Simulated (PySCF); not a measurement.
**C2H6Si: core binding energies at several levels of theory**

Aim: compute the core binding energies of C2H6Si (`C1C[SiH2]1`) at several levels, and see how far they spread and what each costs.

Computed with PySCF 2.14.0, with density-fitted response routines of our own, on a single molecule in the gas phase. Atoms count from 0, in the outputs and in this text.

## 1. Starting geometry

9 atoms, charge 0, multiplicity 1; geometry from: GFN2-xTB. The atoms were then displaced at random by about 0.01 Å, so the start is not that level's minimum.

Bonds of the start (Å): C0–C1 1.52, C1–Si2 1.87, Si2–C0 1.84, C0–H3 1.07, C0–H4 1.11, C1–H5 1.08, C1–H6 1.07, Si2–H7 1.47, Si2–H8 1.44.

## 2. Geometry optimisation at PBE0-D3(BJ)/def2-SVP

Job settings and geometry (Å):

```
{"job": {"xc": "PBE0", "basis": "def2-SVP", "d3": "d3bj", "grid": 1, "shake": 0.01, "kind": "geom"}, "charge": 0, "multiplicity": 1}
C     -0.597730     0.675130     0.198570
C     -0.515040    -0.745660    -0.322340
Si     1.123100     0.041310     0.110160
H     -1.079700     0.827000     1.143990
H     -0.961440     1.426710    -0.534430
H     -0.785840    -0.889930    -1.357360
H     -0.928070    -1.505330     0.315940
H      1.802070    -0.344380     1.354090
H      2.000450     0.498000    -0.942350
```

Command:

```bash
OMP_NUM_THREADS=1 python probes_run.py task.json out
```

One launch serves the whole session: the jobs run in the order shown.

Log:

```text
step   0  E = -368.89911606  max force = 0.019656
step   1  E = -368.90160627  max force = 0.003892
step   2  E = -368.90163918  max force = 0.000638
step   3  E = -368.90164287  max force = 0.000540
step   4  E = -368.90164484  max force = 0.000374
optimisation converged
```

Run time: 14 s. Hardware: 1 thread of Arm Neoverse N1, shared host; peak memory 0.33 GiB.

Step by step:

```
step  energy from step 0 (eV)  largest force component (eV/Å)
   0                   0.0000                          1.0108
   1                  -0.0678                          0.2001
   2                  -0.0687                          0.0328
   3                  -0.0688                          0.0278
   4                  -0.0688                          0.0192
```

Close pairs (by a distance rule), those that changed most:

```
  bond  before (Å)  after (Å)  change (Å)
Si2–H8       1.444      1.484      +0.040
C0–Si2       1.836      1.862      +0.026
 C0–H3       1.072      1.095      +0.023
 C0–C1       1.516      1.537      +0.021
 C1–H6       1.075      1.096      +0.021
 C1–H5       1.080      1.095      +0.016
Si2–H7       1.469      1.484      +0.016
 C0–H4       1.111      1.096      -0.015
```

The next job starts from the end point, and lists it.

```
                         at the end point                 value
  point group (found at 0.08 Å tolerance)                   C2v
rotational constants (GHz, main isotopes)  18.654, 9.164, 7.301
                        dipole moment (D)                  0.07
```

## 3. X-ray photoelectron lines: SCAN, X2C

Job settings and geometry (Å):

```
{"job": {"kind": "xps"}, "charge": 0, "multiplicity": 1}
C     -0.592985     0.716139     0.205077
C     -0.520152    -0.725706    -0.321767
Si     1.129542     0.013270     0.126187
H     -1.065422     0.862103     1.182485
H     -0.879899     1.488357    -0.517204
H     -0.766480    -0.879479    -1.378027
H     -0.938597    -1.506490     0.322810
H      1.795801    -0.414921     1.381518
H      2.043174     0.458999    -0.955138
```

Level: delta-SCF UKS SCAN, pcX-2 on the ionised atom, pcseg-1 elsewhere, spin-free X2C.

Log:

```text
ground state, core basis on atom 0 (C), 107 functions
  cycle   1  E = -369.72619333  |g| = 4.85e-01
  cycle   2  E = -369.56266308  |g| = 8.58e-01
  cycle   3  E = -369.79080994  |g| = 5.79e-02
  cycle   4  E = -369.79209247  |g| = 1.81e-02
  cycle   5  E = -369.79218614  |g| = 9.60e-03
  cycle   6  E = -369.79220699  |g| = 2.33e-03
  cycle   7  E = -369.79220904  |g| = 9.88e-04
  cycle   8  E = -369.79221057  |g| = 3.89e-05
  E(ground) = -369.82630529 Eh
hole in C 1s of atom 0
  cycle   1  E = -358.55099276  |g| = 1.51e+00
  cycle   2  E = -357.80634174  |g| = 1.87e+00
  cycle   3  E = -359.08880080  |g| = 3.23e-01
  cycle   4  E = -359.12993869  |g| = 7.23e-02
  cycle   5  E = -359.13165675  |g| = 2.47e-02
  cycle   6  E = -359.13191204  |g| = 1.32e-02
  cycle   7  E = -359.13202050  |g| = 2.09e-03
  cycle   8  E = -359.13202362  |g| = 9.26e-04
  cycle   9  E = -359.13202536  |g| = 1.72e-04
  E(ion) = -359.16541493 Eh   <S^2> = 0.7717   hole on atom = 1.000   binding energy = 290.098 eV
ground state, core basis on atom 2 (Si), 118 functions
  cycle   1  E = -369.88604280  |g| = 2.87e-01
  cycle   2  E = -369.88606228  |g| = 3.81e-02
  cycle   3  E = -369.88589580  |g| = 3.77e-02
  cycle   4  E = -369.88621310  |g| = 1.20e-02
  cycle   5  E = -369.88624896  |g| = 1.68e-03
  cycle   6  E = -369.88625025  |g| = 2.59e-04
  E(ground) = -369.87885066 Eh
hole in Si 1s of atom 2
  cycle   1  E = -300.96931303  |g| = 4.35e+00
  cycle   2  E = -301.13555310  |g| = 2.11e+00
  cycle   3  E = -301.63030185  |g| = 7.87e-01
  cycle   4  E = -301.93107873  |g| = 3.90e-01
  cycle   5  E = -302.02082712  |g| = 1.25e-01
  cycle   6  E = -302.02917892  |g| = 2.94e-02
  cycle   7  E = -302.02959701  |g| = 4.23e-03
  cycle   8  E = -302.02960815  |g| = 1.15e-03
  cycle   9  E = -302.02961003  |g| = 5.38e-04
  cycle  10  E = -302.02961100  |g| = 3.60e-04
  E(ion) = -302.02992098 Eh   <S^2> = 0.7530   hole on atom = 1.000   binding energy = 1846.263 eV
hole in Si 2p of atom 2
  cycle   1  E = -365.62687195  |g| = 1.23e+00
  cycle   2  E = -365.50167185  |g| = 1.10e+00
  cycle   3  E = -365.88757509  |g| = 3.08e-01
  cycle   4  E = -365.93839758  |g| = 1.51e-01
  cycle   5  E = -365.95123715  |g| = 4.14e-02
  cycle   6  E = -365.95219837  |g| = 3.55e-03
  cycle   7  E = -365.95220584  |g| = 1.03e-03
  cycle   8  E = -365.95220450  |g| = 4.24e-04
  E(ion) = -365.95671250 Eh   <S^2> = 0.7544   hole on atom = 1.002   binding energy = 106.727 eV
  2p3/2 = 106.544 eV   2p1/2 = 107.168 eV
```

Wall time 16 s (1 thread of Arm Neoverse N1, shared host); peak memory 0.36 GiB.

The holes in one table. −ε is the ground-state orbital energy:

```
       hole  stands for                                       environment  ΔSCF (eV; 2p as the shell's mean)  −ε (eV)   ⟨S²⟩
  C1s on C0      C0, C1                        three-membered-ring carbon                             290.10    273.5  0.772
Si1s on Si2         Si2  silicon bonded to 2 C, 2 H, in a 3-membered ring                            1846.26   1793.1  0.753
Si2p on Si2         Si2  silicon bonded to 2 C, 2 H, in a 3-membered ring                             106.75     96.0  0.754
```

Each hole run stands for the others of its class of like atoms.

With the spin-orbit splitting: Si2 2p3/2 106.54, 2p1/2 107.17 eV. The table gives each 2p level as the mean over the whole 2p shell (two parts 2p3/2, one part 2p1/2), which differs a little from the single hole in the log.

## 4. X-ray photoelectron lines: B3LYP, X2C

Same as in step 3 but for these lines:

```diff
@@ -1,2 +1,2 @@
-{"job": {"kind": "xps"}, "charge": 0, "multiplicity": 1}
+{"job": {"kind": "xps", "xc": "B3LYP"}, "charge": 0, "multiplicity": 1}
 C     -0.592985     0.716139     0.205077
```

With the program's defaults for keys left out, this is: delta-SCF UKS B3LYP, pcX-2 on the ionised atom, pcseg-1 elsewhere, spin-free X2C.

Log:

```text
ground state, core basis on atom 0 (C), 107 functions
  cycle   1  E = -369.81723558  |g| = 4.14e-01
  cycle   2  E = -369.73636346  |g| = 6.61e-01
  cycle   3  E = -369.86495719  |g| = 2.83e-02
  cycle   4  E = -369.86523307  |g| = 6.92e-03
  cycle   5  E = -369.86524785  |g| = 3.03e-03
  cycle   6  E = -369.86524869  |g| = 4.03e-04
  E(ground) = -369.86507420 Eh
hole in C 1s of atom 0
  cycle   1  E = -358.62910371  |g| = 1.52e+00
  cycle   2  E = -358.01209921  |g| = 1.81e+00
  cycle   3  E = -359.17372357  |g| = 2.61e-01
  cycle   4  E = -359.20102859  |g| = 4.92e-02
  cycle   5  E = -359.20192190  |g| = 2.06e-02
  cycle   6  E = -359.20214882  |g| = 3.53e-03
  cycle   7  E = -359.20215971  |g| = 9.22e-04
  cycle   8  E = -359.20216037  |g| = 2.45e-04
  E(ion) = -359.20198571 Eh   <S^2> = 0.7615   hole on atom = 1.000   binding energy = 290.157 eV
ground state, core basis on atom 2 (Si), 118 functions
  cycle   1  E = -369.93203429  |g| = 1.64e-01
  cycle   2  E = -369.93213437  |g| = 3.47e-02
  cycle   3  E = -369.93217424  |g| = 1.98e-02
  cycle   4  E = -369.93222937  |g| = 5.39e-03
  cycle   5  E = -369.93223848  |g| = 8.84e-04
  cycle   6  E = -369.93223878  |g| = 7.51e-05
  E(ground) = -369.93206268 Eh
hole in Si 1s of atom 2
  cycle   1  E = -301.05310588  |g| = 4.39e+00
  cycle   2  E = -301.36224960  |g| = 2.02e+00
  cycle   3  E = -301.87896718  |g| = 6.66e-01
  cycle   4  E = -302.06977541  |g| = 3.21e-01
  cycle   5  E = -302.12808629  |g| = 8.88e-02
  cycle   6  E = -302.13239165  |g| = 1.20e-02
  cycle   7  E = -302.13246236  |g| = 1.29e-03
  cycle   8  E = -302.13246407  |g| = 2.71e-04
  E(ion) = -302.13228467 Eh   <S^2> = 0.7521   hole on atom = 1.000   binding energy = 1844.926 eV
hole in Si 2p of atom 2
  cycle   1  E = -365.68033253  |g| = 1.23e+00
  cycle   2  E = -365.66184963  |g| = 1.01e+00
  cycle   3  E = -365.97721917  |g| = 2.20e-01
  cycle   4  E = -366.00152272  |g| = 1.08e-01
  cycle   5  E = -366.00779303  |g| = 2.79e-02
  cycle   6  E = -366.00822658  |g| = 1.66e-03
  cycle   7  E = -366.00822802  |g| = 4.67e-04
  E(ion) = -366.00808046 Eh   <S^2> = 0.7519   hole on atom = 1.002   binding energy = 106.777 eV
  2p3/2 = 106.563 eV   2p1/2 = 107.182 eV
```

It took 15 s on 1 thread of Arm Neoverse N1, shared host; peak memory 0.42 GiB.

Binding energies by hole, beside the orbital energy of the ground state; the difference holds orbital relaxation and, for a density functional, its self-interaction error:

```
       hole  stands for                                       environment  ΔSCF (eV; 2p as the shell's mean)  −ε (eV)   ⟨S²⟩
  C1s on C0      C0, C1                        three-membered-ring carbon                             290.16    276.8  0.761
Si1s on Si2         Si2  silicon bonded to 2 C, 2 H, in a 3-membered ring                            1844.93   1802.7  0.752
Si2p on Si2         Si2  silicon bonded to 2 C, 2 H, in a 3-membered ring                             106.77     98.6  0.752
```

Each hole run stands for the others of its class of like atoms.

With the spin-orbit splitting: Si2 2p3/2 106.56, 2p1/2 107.18 eV. The table gives each 2p level as the mean over the whole 2p shell (two parts 2p3/2, one part 2p1/2), which differs a little from the single hole in the log.

## 5. Core-electron binding energies: PBE0, X2C

Same as in step 4 but for these lines:

```diff
@@ -1,2 +1,2 @@
-{"job": {"kind": "xps", "xc": "B3LYP"}, "charge": 0, "multiplicity": 1}
+{"job": {"kind": "xps", "xc": "PBE0"}, "charge": 0, "multiplicity": 1}
 C     -0.592985     0.716139     0.205077
```

Method: delta-SCF UKS PBE0, pcX-2 on the ionised atom, pcseg-1 elsewhere, spin-free X2C.

Log:

```text
ground state, core basis on atom 0 (C), 107 functions
  cycle   1  E = -369.58059880  |g| = 3.54e-01
  cycle   2  E = -369.53792095  |g| = 5.18e-01
  cycle   3  E = -369.61609635  |g| = 2.05e-02
  cycle   4  E = -369.61623234  |g| = 5.44e-03
  cycle   5  E = -369.61624049  |g| = 2.03e-03
  cycle   6  E = -369.61624168  |g| = 4.15e-04
  E(ground) = -369.61611848 Eh
hole in C 1s of atom 0
  cycle   1  E = -358.39853886  |g| = 1.52e+00
  cycle   2  E = -357.92459886  |g| = 1.69e+00
  cycle   3  E = -358.94428004  |g| = 2.51e-01
  cycle   4  E = -358.97019963  |g| = 4.43e-02
  cycle   5  E = -358.97096180  |g| = 1.77e-02
  cycle   6  E = -358.97113359  |g| = 3.53e-03
  cycle   7  E = -358.97114613  |g| = 1.11e-03
  cycle   8  E = -358.97114855  |g| = 2.73e-04
  E(ion) = -358.97100203 Eh   <S^2> = 0.7654   hole on atom = 1.000   binding energy = 289.668 eV
ground state, core basis on atom 2 (Si), 118 functions
  cycle   1  E = -369.68197445  |g| = 2.08e-01
  cycle   2  E = -369.68201152  |g| = 2.81e-02
  cycle   3  E = -369.68197205  |g| = 2.53e-02
  cycle   4  E = -369.68211276  |g| = 5.78e-03
  cycle   5  E = -369.68212097  |g| = 5.79e-04
  cycle   6  E = -369.68212026  |g| = 1.03e-04
  E(ground) = -369.68200335 Eh
hole in Si 1s of atom 2
  cycle   1  E = -300.83451148  |g| = 4.39e+00
  cycle   2  E = -301.26065565  |g| = 1.89e+00
  cycle   3  E = -301.72134273  |g| = 5.84e-01
  cycle   4  E = -301.86994142  |g| = 2.68e-01
  cycle   5  E = -301.91091399  |g| = 6.93e-02
  cycle   6  E = -301.91351781  |g| = 8.83e-03
  cycle   7  E = -301.91355594  |g| = 1.01e-03
  cycle   8  E = -301.91355716  |g| = 3.14e-04
  E(ion) = -301.91343206 Eh   <S^2> = 0.7522   hole on atom = 1.000   binding energy = 1844.077 eV
hole in Si 2p of atom 2
  cycle   1  E = -365.44366571  |g| = 1.22e+00
  cycle   2  E = -365.47947914  |g| = 9.31e-01
  cycle   3  E = -365.74641024  |g| = 1.95e-01
  cycle   4  E = -365.76589642  |g| = 9.10e-02
  cycle   5  E = -365.77029527  |g| = 2.36e-02
  cycle   6  E = -365.77060027  |g| = 1.46e-03
  cycle   7  E = -365.77060125  |g| = 5.08e-04
  cycle   8  E = -365.77060164  |g| = 2.04e-04
  E(ion) = -365.77050291 Eh   <S^2> = 0.7524   hole on atom = 1.002   binding energy = 106.437 eV
  2p3/2 = 106.225 eV   2p1/2 = 106.840 eV
```

It took 15 s on 1 thread of Arm Neoverse N1, shared host; peak memory 0.42 GiB.

The holes in one table. −ε is the ground-state orbital energy:

```
       hole  stands for                                       environment  ΔSCF (eV; 2p as the shell's mean)  −ε (eV)   ⟨S²⟩
  C1s on C0      C0, C1                        three-membered-ring carbon                             289.67    278.3  0.765
Si1s on Si2         Si2  silicon bonded to 2 C, 2 H, in a 3-membered ring                            1844.08   1806.4  0.752
Si2p on Si2         Si2  silicon bonded to 2 C, 2 H, in a 3-membered ring                             106.43     99.3  0.752
```

Each hole run stands for the others of its class of like atoms.

With the spin-orbit splitting: Si2 2p3/2 106.22, 2p1/2 106.84 eV. The table gives each 2p level as the mean over the whole 2p shell (two parts 2p3/2, one part 2p1/2), which differs a little from the single hole in the log.

## 6. Core-electron binding energies: PBE, X2C

Same as in step 5 but for these lines:

```diff
@@ -1,2 +1,2 @@
-{"job": {"kind": "xps", "xc": "PBE0"}, "charge": 0, "multiplicity": 1}
+{"job": {"kind": "xps", "xc": "PBE"}, "charge": 0, "multiplicity": 1}
 C     -0.592985     0.716139     0.205077
```

Method: delta-SCF UKS PBE, pcX-2 on the ionised atom, pcseg-1 elsewhere, spin-free X2C.

Log:

```text
ground state, core basis on atom 0 (C), 107 functions
  cycle   1  E = -369.49795382  |g| = 5.19e-01
  cycle   2  E = -369.21581606  |g| = 1.07e+00
  cycle   3  E = -369.57362155  |g| = 6.41e-02
  cycle   4  E = -369.57533584  |g| = 2.12e-02
  cycle   5  E = -369.57550925  |g| = 8.80e-03
  cycle   6  E = -369.57553162  |g| = 1.89e-03
  cycle   7  E = -369.57553165  |g| = 5.76e-04
  cycle   8  E = -369.57553161  |g| = 4.46e-05
  E(ground) = -369.57536860 Eh
hole in C 1s of atom 0
  cycle   1  E = -358.36873903  |g| = 1.53e+00
  cycle   2  E = -357.28591669  |g| = 2.10e+00
  cycle   3  E = -358.89230982  |g| = 3.36e-01
  cycle   4  E = -358.93806835  |g| = 8.75e-02
  cycle   5  E = -358.94138705  |g| = 2.58e-02
  cycle   6  E = -358.94171152  |g| = 8.29e-03
  cycle   7  E = -358.94175074  |g| = 9.32e-04
  cycle   8  E = -358.94175154  |g| = 2.86e-04
  E(ion) = -358.94156178 Eh   <S^2> = 0.7623   hole on atom = 1.000   binding energy = 289.361 eV
ground state, core basis on atom 2 (Si), 118 functions
  cycle   1  E = -369.64225463  |g| = 2.67e-01
  cycle   2  E = -369.64229852  |g| = 4.12e-02
  cycle   3  E = -369.64220510  |g| = 3.66e-02
  cycle   4  E = -369.64241575  |g| = 1.31e-02
  cycle   5  E = -369.64246765  |g| = 2.21e-03
  cycle   6  E = -369.64246886  |g| = 3.23e-04
  E(ground) = -369.64229044 Eh
hole in Si 1s of atom 2
  cycle   1  E = -300.82758205  |g| = 4.42e+00
  cycle   2  E = -300.75276151  |g| = 2.34e+00
  cycle   3  E = -301.32526876  |g| = 9.56e-01
  cycle   4  E = -301.74105804  |g| = 5.23e-01
  cycle   5  E = -301.89371536  |g| = 1.91e-01
  cycle   6  E = -301.91406197  |g| = 3.44e-02
  cycle   7  E = -301.91465126  |g| = 4.67e-03
  cycle   8  E = -301.91466601  |g| = 8.12e-04
  cycle   9  E = -301.91466693  |g| = 1.28e-04
  E(ion) = -301.91447958 Eh   <S^2> = 0.7516   hole on atom = 1.000   binding energy = 1842.968 eV
hole in Si 2p of atom 2
  cycle   1  E = -365.41281053  |g| = 1.23e+00
  cycle   2  E = -365.16226708  |g| = 1.24e+00
  cycle   3  E = -365.65042719  |g| = 3.67e-01
  cycle   4  E = -365.72120194  |g| = 1.87e-01
  cycle   5  E = -365.73996356  |g| = 5.52e-02
  cycle   6  E = -365.74169181  |g| = 4.48e-03
  cycle   7  E = -365.74170016  |g| = 9.11e-04
  cycle   8  E = -365.74170044  |g| = 1.42e-04
  E(ion) = -365.74154620 Eh   <S^2> = 0.7515   hole on atom = 1.002   binding energy = 106.145 eV
  2p3/2 = 105.926 eV   2p1/2 = 106.548 eV
```

Run time: 10 s. Hardware: 1 thread of Arm Neoverse N1, shared host; peak memory 0.42 GiB.

Binding energies by hole, beside the orbital energy of the ground state; the difference holds orbital relaxation and, for a density functional, its self-interaction error:

```
       hole  stands for                                       environment  ΔSCF (eV; 2p as the shell's mean)  −ε (eV)   ⟨S²⟩
  C1s on C0      C0, C1                        three-membered-ring carbon                             289.36    269.1  0.762
Si1s on Si2         Si2  silicon bonded to 2 C, 2 H, in a 3-membered ring                            1842.97   1783.2  0.752
Si2p on Si2         Si2  silicon bonded to 2 C, 2 H, in a 3-membered ring                             106.13     93.8  0.752
```

Each hole run stands for the others of its class of like atoms.

With the spin-orbit splitting: Si2 2p3/2 105.93, 2p1/2 106.55 eV. The table gives each 2p level as the mean over the whole 2p shell (two parts 2p3/2, one part 2p1/2), which differs a little from the single hole in the log.

## 7. X-ray photoelectron lines: HF, X2C

Same as in step 6 but for these lines:

```diff
@@ -1,2 +1,2 @@
-{"job": {"kind": "xps", "xc": "PBE"}, "charge": 0, "multiplicity": 1}
+{"job": {"kind": "xps", "xc": "HF"}, "charge": 0, "multiplicity": 1}
 C     -0.592985     0.716139     0.205077
```

Method: delta-SCF UKS HF, pcX-2 on the ionised atom, pcseg-1 elsewhere, spin-free X2C.

Log:

```text
ground state, core basis on atom 0 (C), 107 functions
  cycle   1  E = -368.63360536  |g| = 2.69e-01
  cycle   2  E = -368.66386198  |g| = 7.10e-02
  cycle   3  E = -368.66627400  |g| = 1.76e-02
  cycle   4  E = -368.66638267  |g| = 4.50e-03
  cycle   5  E = -368.66639135  |g| = 1.19e-03
  cycle   6  E = -368.66639243  |g| = 4.49e-04
  E(ground) = -368.66639243 Eh
hole in C 1s of atom 0
  cycle   1  E = -357.44354525  |g| = 1.50e+00
  cycle   2  E = -357.77186677  |g| = 8.47e-01
  cycle   3  E = -358.01248598  |g| = 1.08e-01
  cycle   4  E = -358.01786997  |g| = 2.24e-02
  cycle   5  E = -358.01860506  |g| = 1.38e-02
  cycle   6  E = -358.01901574  |g| = 7.49e-03
  cycle   7  E = -358.01916438  |g| = 2.57e-03
  cycle   8  E = -358.01918176  |g| = 6.06e-04
  cycle   9  E = -358.01918260  |g| = 1.92e-04
  E(ion) = -358.01918260 Eh   <S^2> = 0.7943   hole on atom = 1.000   binding energy = 289.725 eV
ground state, core basis on atom 2 (Si), 118 functions
  cycle   1  E = -368.73269260  |g| = 7.30e-02
  cycle   2  E = -368.73289784  |g| = 8.40e-03
  cycle   3  E = -368.73291161  |g| = 3.40e-03
  cycle   4  E = -368.73291498  |g| = 8.59e-04
  cycle   5  E = -368.73291535  |g| = 2.13e-04
  E(ground) = -368.73291535 Eh
hole in Si 1s of atom 2
  cycle   1  E = -299.79962243  |g| = 4.32e+00
  cycle   2  E = -300.73911907  |g| = 1.03e+00
  cycle   3  E = -300.85074323  |g| = 1.01e-01
  cycle   4  E = -300.85432900  |g| = 2.78e-02
  cycle   5  E = -300.85474454  |g| = 6.78e-03
  cycle   6  E = -300.85480833  |g| = 3.88e-03
  cycle   7  E = -300.85484037  |g| = 2.44e-03
  cycle   8  E = -300.85486868  |g| = 1.36e-03
  cycle   9  E = -300.85488063  |g| = 5.46e-04
  cycle  10  E = -300.85488234  |g| = 2.10e-04
  E(ion) = -300.85488234 Eh   <S^2> = 0.7583   hole on atom = 1.000   binding energy = 1847.055 eV
hole in Si 2p of atom 2
  cycle   1  E = -364.51010566  |g| = 1.21e+00
  cycle   2  E = -364.79466861  |g| = 4.18e-01
  cycle   3  E = -364.83132011  |g| = 3.49e-02
  cycle   4  E = -364.83210018  |g| = 1.58e-02
  cycle   5  E = -364.83230219  |g| = 6.47e-03
  cycle   6  E = -364.83237649  |g| = 3.82e-03
  cycle   7  E = -364.83241351  |g| = 1.88e-03
  cycle   8  E = -364.83242714  |g| = 9.05e-04
  cycle   9  E = -364.83243101  |g| = 5.04e-04
  cycle  10  E = -364.83243241  |g| = 2.83e-04
  E(ion) = -364.83243241 Eh   <S^2> = 0.7613   hole on atom = 1.002   binding energy = 106.138 eV
  2p3/2 = 105.950 eV   2p1/2 = 106.545 eV
```

It took 7.4 s on 1 thread of Arm Neoverse N1, shared host; peak memory 0.42 GiB.

The holes in one table. −ε is the ground-state orbital energy:

```
       hole  stands for                                       environment  ΔSCF (eV; 2p as the shell's mean)  −ε (eV)   ⟨S²⟩
  C1s on C0      C0, C1                        three-membered-ring carbon                             289.73    305.4  0.794
Si1s on Si2         Si2  silicon bonded to 2 C, 2 H, in a 3-membered ring                            1847.06   1875.8  0.758
Si2p on Si2         Si2  silicon bonded to 2 C, 2 H, in a 3-membered ring                             106.15    114.9  0.761
```

Each hole run stands for the others of its class of like atoms.

With the spin-orbit splitting: Si2 2p3/2 105.95, 2p1/2 106.54 eV. The table gives each 2p level as the mean over the whole 2p shell (two parts 2p3/2, one part 2p1/2), which differs a little from the single hole in the log.

(Continued in part 2 of 2.)
